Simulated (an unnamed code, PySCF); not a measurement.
System: C4H9, net charge 0, doublet state. SMILES: [CH2]C(C)C
Geometry from a B3LYP-D3(BJ)/def2-TZVP (unnamed code) optimisation:
```xyz
13

C      0.0012     0.0271     0.3520
H      0.0059    -0.0830     1.4508
C     -0.0066     1.4810     0.0376
H     -0.9363     2.0328    -0.0101
H      0.9175     2.0413    -0.0171
C      1.2686    -0.6601    -0.1692
H      1.3080    -0.6155    -1.2601
H      2.1671    -0.1772     0.2197
H      1.2937    -1.7102     0.1283
C     -1.2637    -0.6717    -0.1596
H     -1.3118    -0.6275    -1.2502
H     -1.2770    -1.7220     0.1380
H     -2.1637    -0.1970     0.2361
```
Charge 0, spin multiplicity 2.

Wanted: enthalpy of formation at 298 K, in kcal/mol. Conventions: six Cartesian d functions in 6-31G* and its kin unless marked 5d; UHF or UKS for open shells; dispersion terms only where a functional's name holds one; non-relativistic; no spin-orbit coupling. Ab initio and DFT rows: single points at B3LYP-D3(BJ) geometries (unnamed code), with unscaled harmonic terms from B3LYP/6-31G* at its own minima, enthalpies of formation by atomisation with measured atoms.

```json
[
 {"species": "[CH2]C(C)C", "coefficient": "+1", "E at B3LYP/6-31G* (unnamed code), Eh": "-157.78543", "E at M06-2X/def2-TZVPD (PySCF), Eh": "-157.75075", "H(298 K) - E, kcal/mol": "77.91"},
 {"species": "C atom", "coefficient": "-4", "E at B3LYP/6-31G* (unnamed code), Eh": "-37.84628", "E at M06-2X/def2-TZVPD (PySCF), Eh": "-37.84258", "H(298 K) - E, kcal/mol": "-"},
 {"species": "H atom", "coefficient": "-9", "E at B3LYP/6-31G* (unnamed code), Eh": "-0.50027", "E at M06-2X/def2-TZVPD (PySCF), Eh": "-0.49815", "H(298 K) - E, kcal/mol": "-"}
]
```

The atoms take no thermal term, since their enthalpies of formation at 0 K are used: the result is the sum of coefficient times E, plus the molecule's thermal term, plus number times (enthalpy of formation minus H(298) - H(0)) over the atoms. Measured values of the atoms (G2/97 table in ASE), kcal/mol:

```csv
atom,number,enthalpy of formation of the gas at 0 K,H(298) - H(0) of the element's standard state
C,4,169.98,0.25
H,9,51.63,1.01
```

 1 Eh = 627.5095 kcal/mol.

Work the quantity out at each level.


- B3LYP/6-31G*: the sum of coefficient times E is -1.89788 Eh, or -1190.94 kcal/mol; the thermal terms add 77.91; the atoms' measured terms add 1134.50. Result: 21.5 kcal/mol.
- M06-2X/def2-TZVPD: the sum of coefficient times E is -1.89708 Eh, or -1190.44 kcal/mol; the thermal terms add 77.91; the atoms' measured terms add 1134.50. Result: 22.0 kcal/mol.
